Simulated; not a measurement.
A nudged elastic band was laid between two geometries of H2 + H4O2Si (9 atoms, charge 0, multiplicity 1).

Level of theory: RKS PBE-D4/def2-TZVP.

| Item | Value |
| --- | --- |
| movable images | 7 |
| climbing image | yes |
| spring | 5.0 eV/Å² |
| optimiser | quadratic models (default) |
| start path | through a guess of the saddle point |
| force threshold | 0.03 eV/Å |
| iteration limit | 60 |
| end points | relaxed |

First end point:

```xyz
9
Properties=species:S:1:pos:R:3
Si -0.256 -0.443 -0.290
O -0.053 0.252 1.207
H -0.064 -0.343 1.972
O 1.152 -0.919 -1.024
H 1.552 -1.751 -0.728
H -0.794 0.628 -1.162
H -1.172 -1.622 -0.144
H 1.407 3.022 2.353
H 1.074 2.425 2.035
```

Last end point:

```xyz
9
Properties=species:S:1:pos:R:3
Si -0.442 0.417 -0.801
O 1.476 -0.302 2.306
H 0.764 -0.701 2.836
O 0.962 -0.385 -0.461
H 1.208 -0.410 0.493
H -0.586 0.437 -2.286
H -1.649 -0.250 -0.204
H -0.433 1.831 -0.289
H 1.546 0.614 2.625
```

Which bonds break or form, and what moves?

Bonds broken: Si1–O2, H8–H9. Bonds formed: Si1–H8, O2–H9. H2 + H4O2Si becomes H2O + H4OSi.

What energy profile does the band end with?

The run converged. The highest image is number 5 of 0 to 8, 202.3 kJ/mol above the first end and 142.2 kJ/mol above the last; the last end lies 60.1 kJ/mol above the first. Neighbouring images differ by up to 1.4 eV, so the band resolves the path poorly. A vibrational analysis at the climbing image gives one clearly imaginary mode, 1170i cm⁻¹: a first-order saddle point. The orbitals stay closed-shell, which can raise the energy where a bond breaks towards radicals; this wasn't checked here.

```json
{"image": "0", "path coordinate (Å)": "0.00", "energy (kJ/mol)": "0.0", "Si1–O2 (Å)": "1.66", "H8–H9 (Å)": "0.75", "Si1–H8 (Å)": "4.66"}
{"image": "1", "path coordinate (Å)": "0.96", "energy (kJ/mol)": "0.2", "Si1–O2 (Å)": "1.66", "H8–H9 (Å)": "0.75", "Si1–H8 (Å)": "4.22"}
{"image": "2", "path coordinate (Å)": "1.92", "energy (kJ/mol)": "0.6", "Si1–O2 (Å)": "1.66", "H8–H9 (Å)": "0.75", "Si1–H8 (Å)": "3.94"}
{"image": "3", "path coordinate (Å)": "2.88", "energy (kJ/mol)": "9.6", "Si1–O2 (Å)": "1.67", "H8–H9 (Å)": "0.75", "Si1–H8 (Å)": "3.20"}
{"image": "4", "path coordinate (Å)": "3.84", "energy (kJ/mol)": "69.2", "Si1–O2 (Å)": "1.70", "H8–H9 (Å)": "0.76", "Si1–H8 (Å)": "2.45"}
{"image": "5", "path coordinate (Å)": "4.80", "energy (kJ/mol)": "202.3", "Si1–O2 (Å)": "1.95", "H8–H9 (Å)": "1.00", "Si1–H8 (Å)": "1.77"}
{"image": "6", "path coordinate (Å)": "5.93", "energy (kJ/mol)": "76.2", "Si1–O2 (Å)": "2.78", "H8–H9 (Å)": "1.76", "Si1–H8 (Å)": "1.52"}
{"image": "7", "path coordinate (Å)": "7.06", "energy (kJ/mol)": "62.4", "Si1–O2 (Å)": "3.29", "H8–H9 (Å)": "2.69", "Si1–H8 (Å)": "1.51"}
{"image": "8", "path coordinate (Å)": "8.19", "energy (kJ/mol)": "60.1", "Si1–O2 (Å)": "3.72", "H8–H9 (Å)": "3.73", "Si1–H8 (Å)": "1.50"}
```

What is the geometry of the highest image?


```xyz
9
Properties=species:S:1:pos:R:3:forces:R:3
Si 0.028 0.179 -0.084 -0.01 -0.01 -0.01
O 0.727 -0.059 1.721 0.00 0.01 0.00
H 0.047 -0.461 2.293 0.01 0.00 0.00
O 1.312 -0.642 -0.743 0.01 -0.01 0.00
H 1.817 -1.151 -0.088 0.00 0.00 -0.01
H -0.323 0.992 -1.295 0.00 0.00 0.00
H -1.252 -0.513 0.279 0.00 0.00 -0.01
H 0.098 1.760 0.704 0.00 0.01 0.00
H 0.394 1.144 1.432 0.00 -0.01 0.01
```

Run time: 2.6 min on 4 threads of Arm Neoverse V1 (shared host), peak memory 0.22 GiB.
